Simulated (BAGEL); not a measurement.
# CHClF2O (SMILES OC(F)(F)Cl): RI-MP2/6-31G(d) (density fitting with qzvpp-jkfit, spherical functions)

Aim: the energy change on altering one bond length of CHClF2O at RI-MP2/6-31G* (density fitting with qzvpp-jkfit, spherical functions), from 2 runs. 

Program for the calculation: BAGEL 1.2.2.

1 further run of the same task is left out (set aside as unsound or not needed). Runs told in other sessions of the task aren't counted.

### 1 The molecule

CHClF2O: 6 atoms, total charge 0, spin state singlet. SMILES: `OC(F)(F)Cl`. The coordinates come from a PBE0-D4/def2-TZVP relaxation. This is one conformer, not always the lowest.

Bond lengths: O1–C2 1.342 Å, C2–F3 1.344 Å, C2–F4 1.344 Å, C2–Cl5 1.756 Å, O1–H6 0.967 Å. Angles: O1–C2–F3 111.6°, O1–C2–F4 111.6°, O1–C2–Cl5 109.0°, F3–C2–F4 105.8°, F3–C2–Cl5 109.4°, F4–C2–Cl5 109.4°, C2–O1–H6 108.3°.

### 2 The energy at RI-MP2/6-31G(d) (density fitting with qzvpp-jkfit, spherical functions)

File input.json:

```json
{ "bagel": [

{
  "title": "molecule",
  "basis": "6-31gs.json",
  "df_basis": "qzvpp-jkfit",
  "angstrom": "true",
  "geometry": [
    { "atom": "O", "xyz": [       0.108700,       0.330700,       1.041300 ] },
    { "atom": "C", "xyz": [       0.025500,       0.014400,      -0.260600 ] },
    { "atom": "F", "xyz": [      -1.234500,      -0.290400,      -0.615400 ] },
    { "atom": "F", "xyz": [       0.761100,      -1.071500,      -0.553600 ] },
    { "atom": "Cl", "xyz": [       0.588100,       1.375700,      -1.215700 ] },
    { "atom": "H", "xyz": [      -0.206800,      -0.422900,       1.557800 ] }
  ]
},

{ "title": "hf" },

{ "title": "mp2", "ncore": 9 }

]}
```

The basis set 6-31G* is read from a file made from the Basis Set Exchange's data (not shown).

Run with:

```console
$ BAGEL_NUM_THREADS=1 BAGEL input.json > input.out
```

The program printed:

```text
* using 1 threads per process

  ===============================================================
  ===============================================================

  *** Geometry ***

  { "atom" : "O", "xyz" : [      0.205413,      0.624932,      1.967772 ] },
  { "atom" : "C", "xyz" : [      0.048188,      0.027212,     -0.492463 ] },
  { "atom" : "F", "xyz" : [     -2.332867,     -0.548776,     -1.162937 ] },
  { "atom" : "F", "xyz" : [      1.438271,     -2.024842,     -1.046152 ] },
  { "atom" : "Cl", "xyz" : [      1.111348,      2.599696,     -2.297340 ] },
  { "atom" : "H", "xyz" : [     -0.390795,     -0.799165,      2.943815 ] },

  Number of auxiliary basis functions:      452

  Since a DF basis is specified, we compute 2- and 3-index integrals:
    o Being stored without compression. Storage requirement is 0.021 GB

  Number of basis functions:       76
  Number of electrons      :       50

    * METHOD: MOLECULE                             0.17

  *** RHF ***

  === Nuclear Repulsion ===
   251.2856728570

      * DIIS with orbital gradients will be used.

  === RHF iteration (6-31gs.json) ===
      0       -771.39361409          0.02638604           0.05
      1       -771.56630955          0.01730128           0.05
      2       -771.65975033          0.00139436           0.05
      3       -771.66114052          0.00044936           0.05
      4       -771.66125322          0.00010580           0.05
      5       -771.66126302          0.00003980           0.05
      6       -771.66126415          0.00001308           0.05
      7       -771.66126428          0.00000276           0.05
      8       -771.66126428          0.00000110           0.05
      9       -771.66126428          0.00000047           0.05
     10       -771.66126428          0.00000016           0.05
     11       -771.66126428          0.00000006           0.05
     12       -771.66126428          0.00000003           0.05
     13       -771.66126428          0.00000001           0.05
    * SCF iteration converged.

    * Permanent dipole moment:
           (    0.173598,     0.387911,    -0.595863) a.u.

    * METHOD: HF                                   0.81

  *** RHF ***

  === Nuclear Repulsion ===
   251.2856728570

      * DIIS with orbital gradients will be used.

  === RHF iteration (6-31gs.json) ===
      0       -771.66126428          0.00000000           0.04
    * SCF iteration converged.

    * Permanent dipole moment:
           (    0.173597,     0.387911,    -0.595863) a.u.

  === DF-MP2 calculation ===

    * freezing 9 orbitals
    * 3-index integral transformation done
    * assembly done

      MP2 correlation energy:   -0.7690868586      0.03

      MP2 total energy:       -772.4303511417

    * METHOD: MP2                                  0.13

  ===============================================================
```

It took 1.2 s on 1 thread of Arm Neoverse V2, shared host.

### 3 The distorted shape at the same level

File calc.json:

```json
{ "bagel" : [

{
  "title" : "molecule",
  "basis" : "6-31gs.json",
  "df_basis" : "qzvpp-jkfit",
  "angstrom" : "true",
  "geometry" : [
    { "atom" : "O", "xyz" : [    0.150298,    0.488843,    1.692221 ] },
    { "atom" : "C", "xyz" : [    0.025500,    0.014400,   -0.260600 ] },
    { "atom" : "F", "xyz" : [   -1.234500,   -0.290400,   -0.615400 ] },
    { "atom" : "F", "xyz" : [    0.761100,   -1.071500,   -0.553600 ] },
    { "atom" : "Cl", "xyz" : [    0.588100,    1.375700,   -1.215700 ] },
    { "atom" : "H", "xyz" : [   -0.165202,   -0.264757,    2.208721 ] }
  ]
},
{
  "title" : "hf"
},
{
  "title" : "mp2",
  "ncore" : 9
}

]}
```

The basis set 6-31G* is read from a file made from the Basis Set Exchange's data (not shown).

Run with:

```console
$ BAGEL_NUM_THREADS=1 BAGEL calc.json > calc.out
```

The program printed:

```text
* using 1 threads per process

  ===============================================================
  ===============================================================

  *** Geometry ***

  { "atom" : "O", "xyz" : [      0.284022,      0.923779,      3.197834 ] },
  { "atom" : "C", "xyz" : [      0.048188,      0.027212,     -0.492463 ] },
  { "atom" : "F", "xyz" : [     -2.332867,     -0.548776,     -1.162937 ] },
  { "atom" : "F", "xyz" : [      1.438271,     -2.024842,     -1.046152 ] },
  { "atom" : "Cl", "xyz" : [      1.111348,      2.599696,     -2.297340 ] },
  { "atom" : "H", "xyz" : [     -0.312187,     -0.500318,      4.173878 ] },

  Number of auxiliary basis functions:      452

  Since a DF basis is specified, we compute 2- and 3-index integrals:
    o Being stored without compression. Storage requirement is 0.021 GB

  Number of basis functions:       76
  Number of electrons      :       50

    * METHOD: MOLECULE                             0.17

  *** RHF ***

  === Nuclear Repulsion ===
   231.3574722199

      * DIIS with orbital gradients will be used.

  === RHF iteration (6-31gs.json) ===
      0       -771.08883028          0.03175590           0.05
      1       -771.15316151          0.03062659           0.05
      2       -771.51168639          0.00255862           0.05
      3       -771.51578504          0.00120020           0.05
      4       -771.51678970          0.00030754           0.05
      5       -771.51690555          0.00013190           0.05
      6       -771.51692324          0.00005237           0.05
      7       -771.51692711          0.00001632           0.05
      8       -771.51692743          0.00000542           0.05
      9       -771.51692745          0.00000318           0.05
     10       -771.51692746          0.00000073           0.05
     11       -771.51692746          0.00000029           0.05
     12       -771.51692746          0.00000013           0.05
     13       -771.51692746          0.00000006           0.05
     14       -771.51692746          0.00000003           0.05
     15       -771.51692746          0.00000001           0.05
     16       -771.51692746          0.00000001           0.05
    * SCF iteration converged.

    * Permanent dipole moment:
           (    0.157537,     0.405396,     0.129568) a.u.

    * METHOD: HF                                   0.99

  *** RHF ***

  === Nuclear Repulsion ===
   231.3574722199

      * DIIS with orbital gradients will be used.

  === RHF iteration (6-31gs.json) ===
      0       -771.51692746          0.00000001           0.05
    * SCF iteration converged.

    * Permanent dipole moment:
           (    0.157537,     0.405396,     0.129568) a.u.

  === DF-MP2 calculation ===

    * freezing 9 orbitals
    * 3-index integral transformation done
    * assembly done

      MP2 correlation energy:   -0.8046301426      0.03

      MP2 total energy:       -772.3215576042

    * METHOD: MP2                                  0.14

  ===============================================================
```

Run time: 1.4 s. Hardware: 1 thread of Arm Neoverse V2, shared host.

### 4 What came out

At RI-MP2/6-31G* (density fitting with qzvpp-jkfit, spherical functions), 9 core orbitals frozen:

| quantity | value |
| --- | --- |
| first shape: total energy | -772.43035 Eh |
| first shape: correlation energy (9 core orbitals frozen) | -769.1 mEh |
| distorted shape: total energy | -772.32156 Eh |
| distorted shape: correlation energy (9 core orbitals frozen) | -804.6 mEh |
| energy change with the O1–C2 bond stretched from 1.342 to 2.013 Å | 2.960 eV |

With the O1–C2 bond stretched from 1.342 to 2.013 Å the energy rises by 2.96 eV (68 kcal/mol). The first shape isn't relaxed at this level, so the change isn't measured from a minimum. A restricted reference can't describe the breaking bond well at this length.
